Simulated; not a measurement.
Program: an electronic-structure code.

Input:

```yaml
crystal:
  periodic: [false, false, false]
  atoms:
    - { symbol: B, position_ang: [0.301855, 0.212112, 0.034034] }
    - { symbol: "N", position_ang: [0.613547, -0.18778, 1.332551] }
    - { symbol: H, position_ang: [-0.055406, -0.627642, 1.952548] }
    - { symbol: H, position_ang: [1.529558, -0.066926, 1.743285] }
    - { symbol: H, position_ang: [1.193079, 0.729024, -0.611313] }
    - { symbol: C, position_ang: [-1.129657, 0.013681, -0.589824] }
    - { symbol: H, position_ang: [-1.859621, -0.464298, 0.083025] }
    - { symbol: H, position_ang: [-1.54301, 0.985736, -0.908963] }
    - { symbol: H, position_ang: [-1.061747, -0.593906, -1.508442] }
basis:
  gaussian: { orbitals: def2-SVP }
hamiltonian:
  xc: pbe0
neb:
  order_check: false
  images: 7
  f_tol: 0.03
  max_iterations: 8
  final_atoms:
    - { symbol: B, position_ang: [0.21029882, 0.70494997, -0.44318513] }
    - { symbol: "N", position_ang: [0.74010641, 0.05923927, 0.97734237] }
    - { symbol: H, position_ang: [1.027482, 0.83640973, 1.575605] }
    - { symbol: H, position_ang: [0.16139581, -0.61665045, 1.5262115] }
    - { symbol: H, position_ang: [1.61774044, -0.39713837, 0.70683787] }
    - { symbol: C, position_ang: [-1.15549934, -0.03956596, -0.69232384] }
    - { symbol: H, position_ang: [-1.1958282, -1.10584255, -0.37677744] }
    - { symbol: H, position_ang: [-1.86682756, 0.5082303, -0.03304239] }
    - { symbol: H, position_ang: [-1.55027037, 0.05036907, -1.71376693] }
  initial_path: idpp
  optimiser: bfgs
```

Command:

```bash
$ dft run input.yaml --threads 1 --pin off --max-ram 2048MiB --backend cpu --events-out ev --progress --plain --runs-dir out
```

Question: What happens when this is run?

Answer: The program refused the input.

```
Error: YAML parse error: error: line 33 column 14: unknown variant `bfgs`, expected one of quadratic_models, fire, lbfgs
  --> <input>:33:14
   |
31 |     - { symbol: H, position_ang: [-1.55027037, 0.05036907, -1.71376693] }
32 |   initial_path: idpp
33 |   optimiser: bfgs
   |              ^ unknown variant `bfgs`, expected one of quadratic_models, fire, lbfgs
```

Timing: the PBE0/def2-SVP path search behind this (9 atoms in its input) lasted 0.02 s of wall time on one thread of Arm Neoverse V2. The host was shared, and the program was a development build.
